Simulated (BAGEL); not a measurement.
# HF/6-31G(d) (density fitting with qzvpp-jkfit, spherical functions) run of C3H4ClN (SMILES ClC1=NCC1)

Aim: the vertical singlet–triplet gap of C3H4ClN at HF/6-31G* (density fitting with qzvpp-jkfit, spherical functions), from 2 runs. 

Program for the calculation: BAGEL 1.2.2.

## Step 1: Starting point

C3H4ClN has 9 atoms, charge 0, and is taken as a singlet. SMILES: `ClC1=NCC1`. Geometry: relaxed at PBE0-D4/def2-TZVP.

Bond lengths: Cl1–C2 1.710 Å, C2–N3 1.272 Å, N3–C4 1.493 Å, C2–C5 1.491 Å, C4–C5 1.545 Å, C4–H6 1.091 Å, C4–H7 1.091 Å, C5–H8 1.090 Å, C5–H9 1.090 Å. Some angles: Cl1–C2–N3 127.4°, Cl1–C2–C5 130.8°, N3–C2–C5 101.8°, C2–N3–C4 88.8°, N3–C4–C5 90.0°, C2–C5–C4 79.5°, N3–C4–H6 112.1°, N3–C4–H7 112.1°, C5–C4–H6 115.7°, C5–C4–H7 115.7°.

## Step 2: A single-point energy at HF/6-31G(d) (density fitting with qzvpp-jkfit, spherical functions)

Input file calc.json:

```json
{ "bagel": [

{
  "title": "molecule",
  "basis": "6-31gs.json",
  "df_basis": "qzvpp-jkfit",
  "angstrom": true,
  "geometry": [
    { "atom": "Cl", "xyz": [   -1.062000,   -2.393100,   -0.798600 ] },
    { "atom": "C", "xyz": [   -0.213200,   -0.959500,   -0.414300 ] },
    { "atom": "N", "xyz": [    0.962000,   -0.636800,   -0.777800 ] },
    { "atom": "C", "xyz": [    0.811700,    0.641200,   -0.020300 ] },
    { "atom": "C", "xyz": [   -0.613300,    0.220600,    0.404700 ] },
    { "atom": "H", "xyz": [    0.872200,    1.513600,   -0.672400 ] },
    { "atom": "H", "xyz": [    1.539900,    0.726900,    0.787400 ] },
    { "atom": "H", "xyz": [   -1.437900,    0.813500,    0.007800 ] },
    { "atom": "H", "xyz": [   -0.770900,    0.027500,    1.466300 ] }
  ]
},
{ "title": "hf" },
{ "title": "print", "file": "orbitals.molden", "orbitals": true }

]}
```

The basis set 6-31G* is read from a file made from the Basis Set Exchange's data (not shown).

Launch:

```console
BAGEL_NUM_THREADS=1 BAGEL calc.json > calc.out
```

The log of the run:

```text
* using 1 threads per process

  ===============================================================
  ===============================================================

  *** Geometry ***

  { "atom" : "Cl", "xyz" : [     -2.006889,     -4.522304,     -1.509135 ] },
  { "atom" : "C", "xyz" : [     -0.402890,     -1.813192,     -0.782914 ] },
  { "atom" : "N", "xyz" : [      1.817917,     -1.203378,     -1.469829 ] },
  { "atom" : "C", "xyz" : [      1.533891,      1.211692,     -0.038361 ] },
  { "atom" : "C", "xyz" : [     -1.158969,      0.416874,      0.764772 ] },
  { "atom" : "H", "xyz" : [      1.648219,      2.860289,     -1.270652 ] },
  { "atom" : "H", "xyz" : [      2.909989,      1.373642,      1.487970 ] },
  { "atom" : "H", "xyz" : [     -2.717237,      1.537292,      0.014740 ] },
  { "atom" : "H", "xyz" : [     -1.456790,      0.051967,      2.770905 ] },

  Number of auxiliary basis functions:      502

  Since a DF basis is specified, we compute 2- and 3-index integrals:
    o Being stored without compression. Storage requirement is 0.027 GB

  Number of basis functions:       82
  Number of electrons      :       46

    * METHOD: MOLECULE                             0.20

  *** RHF ***

  === Nuclear Repulsion ===
   205.4056502664

      * DIIS with orbital gradients will be used.

  === RHF iteration (6-31gs.json) ===
      0       -629.63132761          0.01725443           0.06
      1       -629.73911569          0.01217214           0.05
      2       -629.80190548          0.00193638           0.05
      3       -629.80504923          0.00063850           0.05
      4       -629.80534524          0.00021742           0.05
      5       -629.80542589          0.00009672           0.05
      6       -629.80544024          0.00003477           0.05
      7       -629.80544181          0.00001092           0.05
      8       -629.80544198          0.00000305           0.04
      9       -629.80544200          0.00000117           0.05
     10       -629.80544200          0.00000043           0.05
     11       -629.80544200          0.00000019           0.05
     12       -629.80544200          0.00000006           0.05
     13       -629.80544200          0.00000003           0.05
     14       -629.80544200          0.00000001           0.05
     15       -629.80544200          0.00000000           0.05
    * SCF iteration converged.

    * Permanent dipole moment:
           (    0.473458,    -0.921201,    -0.712965) a.u.

    * METHOD: HF                                   0.89

    * METHOD: PRINT                                0.01

  ===============================================================
```

Run time: 1.3 s. Hardware: 1 thread of AMD EPYC 9R45 (Zen 5), shared host; peak memory 0.12 GiB.

## Step 3: The triplet at the same level

Input file hf.json:

```json
{ "bagel" : [

{
  "title" : "molecule",
  "basis" : "6-31gs.json",
  "df_basis" : "qzvpp-jkfit",
  "angstrom" : true,
  "geometry" : [
    { "atom" : "Cl", "xyz" : [   -1.062000,   -2.393100,   -0.798600 ] },
    { "atom" : "C", "xyz" : [   -0.213200,   -0.959500,   -0.414300 ] },
    { "atom" : "N", "xyz" : [    0.962000,   -0.636800,   -0.777800 ] },
    { "atom" : "C", "xyz" : [    0.811700,    0.641200,   -0.020300 ] },
    { "atom" : "C", "xyz" : [   -0.613300,    0.220600,    0.404700 ] },
    { "atom" : "H", "xyz" : [    0.872200,    1.513600,   -0.672400 ] },
    { "atom" : "H", "xyz" : [    1.539900,    0.726900,    0.787400 ] },
    { "atom" : "H", "xyz" : [   -1.437900,    0.813500,    0.007800 ] },
    { "atom" : "H", "xyz" : [   -0.770900,    0.027500,    1.466300 ] }
  ]
},
{
  "title" : "uhf",
  "nopen" : 2
},
{
  "title" : "print",
  "file" : "orbitals.molden",
  "orbitals" : true
}

]}
```

The basis set 6-31G* is read from a file made from the Basis Set Exchange's data (not shown).

Launch:

```console
BAGEL_NUM_THREADS=1 BAGEL hf.json > hf.out
```

The log of the run:

```text
* using 1 threads per process

  ===============================================================
  ===============================================================

  *** Geometry ***

  { "atom" : "Cl", "xyz" : [     -2.006889,     -4.522304,     -1.509135 ] },
  { "atom" : "C", "xyz" : [     -0.402890,     -1.813192,     -0.782914 ] },
  { "atom" : "N", "xyz" : [      1.817917,     -1.203378,     -1.469829 ] },
  { "atom" : "C", "xyz" : [      1.533891,      1.211692,     -0.038361 ] },
  { "atom" : "C", "xyz" : [     -1.158969,      0.416874,      0.764772 ] },
  { "atom" : "H", "xyz" : [      1.648219,      2.860289,     -1.270652 ] },
  { "atom" : "H", "xyz" : [      2.909989,      1.373642,      1.487970 ] },
  { "atom" : "H", "xyz" : [     -2.717237,      1.537292,      0.014740 ] },
  { "atom" : "H", "xyz" : [     -1.456790,      0.051967,      2.770905 ] },

  Number of auxiliary basis functions:      502

  Since a DF basis is specified, we compute 2- and 3-index integrals:
    o Being stored without compression. Storage requirement is 0.027 GB

  Number of basis functions:       82
  Number of electrons      :       46

    * METHOD: MOLECULE                             0.20

  *** Open-shell HF ***

  === Nuclear Repulsion ===
   205.4056502664

      * DIIS with orbital gradients will be used.

  === UHF iteration (6-31gs.json) ===
      0       -629.42691298          0.03272646           0.10
      1       -629.59539416          0.01932722           0.09
      2       -629.64538015          0.01028311           0.09
      3       -629.66269739          0.00247776           0.09
      4       -629.66681645          0.00097169           0.09
      5       -629.66747844          0.00037184           0.09
      6       -629.66765082          0.00012950           0.09
      7       -629.66768072          0.00004957           0.09
      8       -629.66768636          0.00002156           0.09
      9       -629.66768768          0.00000800           0.09
     10       -629.66768801          0.00000250           0.09
     11       -629.66768806          0.00000093           0.09
     12       -629.66768808          0.00000053           0.09
     13       -629.66768810          0.00000029           0.09
     14       -629.66768810          0.00000018           0.09
     15       -629.66768810          0.00000013           0.10
     16       -629.66768810          0.00000011           0.09
     17       -629.66768810          0.00000010           0.09
     18       -629.66768810          0.00000009           0.09
     19       -629.66768810          0.00000007           0.09
     20       -629.66768810          0.00000004           0.09
     21       -629.66768810          0.00000002           0.09
     22       -629.66768810          0.00000001           0.09
    * SCF iteration converged.

    * S^2 (UHF) is 2.0263

    * Permanent dipole moment:
           (    0.158248,    -1.070436,    -0.649229) a.u.

    * METHOD: UHF                                  2.26

    * METHOD: PRINT                                0.01

  ===============================================================
```

Wall time 2.7 s (1 thread of AMD EPYC 9R45 (Zen 5), shared host); peak memory 0.12 GiB.

## Step 4: What came out

Level: HF/6-31G* (density fitting with qzvpp-jkfit, spherical functions).

| quantity | value |
| --- | --- |
| singlet: total energy | -629.80544 Eh |
| singlet: dipole moment | 3.20 D |
| singlet: HOMO energy | -10.94 eV |
| singlet: LUMO energy | 4.20 eV |
| singlet: HOMO–LUMO gap | 15.14 eV |
| triplet: total energy | -629.66769 Eh |
| triplet: dipole moment | 3.21 D |
| triplet: ⟨S²⟩ | 2.026 |
| vertical energy of the triplet above the singlet | 3.748 eV |

At this shape the triplet lies 3.75 eV (362 kJ/mol) above the singlet.
